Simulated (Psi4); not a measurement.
# HNO2 (nitrous acid) at HF/2ZaPa-NR (sweep point 1)

What is the vertical ionisation energy of HNO2 (nitrous acid) at HF/2ZaPa-NR (sweep point 1)? 

The calculation is run with Psi4 1.11.

## 1. The structure to begin with

HNO2: 4 atoms, total charge 0, spin state singlet. As SMILES, `O=NO`. The shape is that of a GFN2-xTB optimisation.

Bond lengths: O1–N2 1.181 Å, N2–O3 1.392 Å, O3–H4 0.968 Å. Angles: O1–N2–O3 113.7°, N2–O3–H4 106.9°.

## 2. The energy at HF/2ZaPa-NR (sweep point 1)

hno2.in

```
memory 1600 mb

molecule geom {
  O      0.424700     0.045690     1.471310
  N      0.319310    -0.411420     0.387280
  O     -0.357270     0.415910    -0.505360
  H     -0.386730    -0.050180    -1.353230
  symmetry c1
}

set basis 2ZaPa-NR
set puream true
set scf_type pk

energy("hf")
```

On the command line:

```sh
$ psi4 -n 1 hno2.in hno2.out
```

hno2.out (excerpt; [...] marks lines left out):

```text
[...]
  Running in c1 symmetry.
[...]
  Nuclear repulsion =   69.815417064955625
[...]
  Multiplicity = 1
[...]
  Nalpha       = 12
  Nbeta        = 12
[...]
    Number of basis functions: 60
[...]
   @RHF iter   1:  -204.60127842655569   -7.26030e-01   7.85684e-03 DIIS/ADIIS
[...]
   @RHF iter  10:  -204.69432068326719   -1.13098e-08   5.26010e-07 DIIS
[...]
    Orbital Energies [Eh]
    ---------------------
    Doubly Occupied:
       1A    -20.661228     2A    -20.646604     3A    -15.796516
       4A     -1.608935     5A     -1.420491     6A     -0.958486
       7A     -0.795882     8A     -0.734579     9A     -0.688342
      10A     -0.625258    11A     -0.531596    12A     -0.461788
[...]
  @RHF Final Energy:  -204.69432068326719
   => Energetics <=
    Nuclear Repulsion Energy =             69.8154170649556249
    One-Electron Energy =                -419.1601094183071723
    Two-Electron Energy =                 144.6503716700843540
    Total Energy =                       -204.6943206832671933
[...]
 Multipole Moments:
 ------------------------------------------------------------------------------------
     Multipole            Electronic (a.u.)      Nuclear  (a.u.)        Total (a.u.)
 ------------------------------------------------------------------------------------
 L = 1.  Multiply by 2.5417464519 to convert [e a0] to [Debye]
 Dipole X            :          0.3821250           -0.4668098           -0.0846849
 Dipole Y            :         -0.3445730           -0.0751991           -0.4197721
 Dipole Z            :          0.7019128           -1.6570138           -0.9551010
 Magnitude           :                                                    1.0467082
[...]
```

Run time: 1.4 s. Hardware: 1 thread of Intel Xeon 6975P-C (Granite Rapids), shared host; peak memory 0.22 GiB.

## 3. The doublet cation

input.inp

```
memory 1.6 GB

molecule mol {
  1 2
  O      0.424700     0.045690     1.471310
  N      0.319310    -0.411420     0.387280
  O     -0.357270     0.415910    -0.505360
  H     -0.386730    -0.050180    -1.353230
  symmetry c1
}

set {
  basis 2ZaPa-NR
  reference uhf
  puream true
  scf_type pk
  maxiter 150
}

energy('scf')
print_variables()
```

On the command line:

```sh
$ psi4 input.inp input.out -n 1
```

input.out:

```text
[...]
  Running in c1 symmetry.
[...]
  Nuclear repulsion =   69.815417064955625
[...]
  Multiplicity = 2
[...]
  Nalpha       = 12
  Nbeta        = 11
[...]
    Number of basis functions: 60
[...]
   @UHF iter   1:  -204.11220752601125   -2.36959e-01   1.00538e-02 DIIS/ADIIS
[...]
   @UHF iter  20:  -204.31003260640503   -2.22342e-08   2.90910e-07 DIIS
[...]
   @S^2 Observed:                8.701072400E-01
[...]
    Orbital Energies [Eh]
    ---------------------
    Alpha Occupied:
       1A    -21.139347     2A    -20.999447     3A    -16.160197
       4A     -2.033341     5A     -1.782780     6A     -1.340249
       7A     -1.203153     8A     -1.121791     9A     -1.091807
      10A     -1.016441    11A     -0.889808    12A     -0.869161
    Alpha Virtual:
      13A     -0.255123    14A     -0.127025    15A     -0.072408
      16A     -0.056429    17A     -0.036781    18A     -0.005405
      19A      0.003351    20A      0.026080    21A      0.038270
      22A      0.038519    23A      0.055223    24A      0.066541
      25A      0.101234    26A      0.137615    27A      0.197193
[...]
  @UHF Final Energy:  -204.31003260640503
   => Energetics <=
    Nuclear Repulsion Energy =             69.8154170649556249
    One-Electron Energy =                -410.4243055140018441
    Two-Electron Energy =                 136.2988558426411885
    Total Energy =                       -204.3100326064050307
  UHF NO Occupations:
  HONO-2 :   10  A 1.9819621
  HONO-1 :   11  A 1.9604955
[...]
 Multipole Moments:
 ------------------------------------------------------------------------------------
     Multipole            Electronic (a.u.)      Nuclear  (a.u.)        Total (a.u.)
 ------------------------------------------------------------------------------------
 L = 1.  Multiply by 2.5417464519 to convert [e a0] to [Debye]
 Dipole X            :          0.4867060           -0.4668098            0.0198962
 Dipole Y            :         -0.3869533           -0.0751991           -0.4621524
 Dipole Z            :          0.9778131           -1.6570138           -0.6792008
 Magnitude           :                                                    0.8217630
[...]
```

Wall time 1.6 s (1 thread of Intel Xeon 6975P-C (Granite Rapids), shared host); peak memory 0.22 GiB.

## 4. What came out

At HF/2ZaPa-NR (sweep point 1):

| quantity | value |
| --- | --- |
| singlet HNO2: total energy | -204.69432 Eh |
| singlet HNO2: dipole moment | 2.66 D |
| singlet HNO2: HOMO energy | -12.57 eV |
| singlet HNO2: LUMO energy | 0.91 eV |
| singlet HNO2: HOMO–LUMO gap | 13.47 eV |
| doublet cation: total energy | -204.31003 Eh |
| doublet cation: HOMO energy (highest over α and β) | -23.47 eV |
| doublet cation: LUMO energy (lowest over α and β) | -8.34 eV |
| doublet cation: ⟨S²⟩ | 0.870 |
| vertical ionisation energy (to the doublet cation) | 10.457 eV |

Removing an electron at fixed nuclei costs 10.46 eV (1009 kJ/mol). −ε(HOMO) before ionisation, 12.57 eV, is 2.11 eV above this ionisation energy. ⟨S²⟩ (doublet cation) is 0.87 where a pure doublet has 0.75: the reference is spin-contaminated.
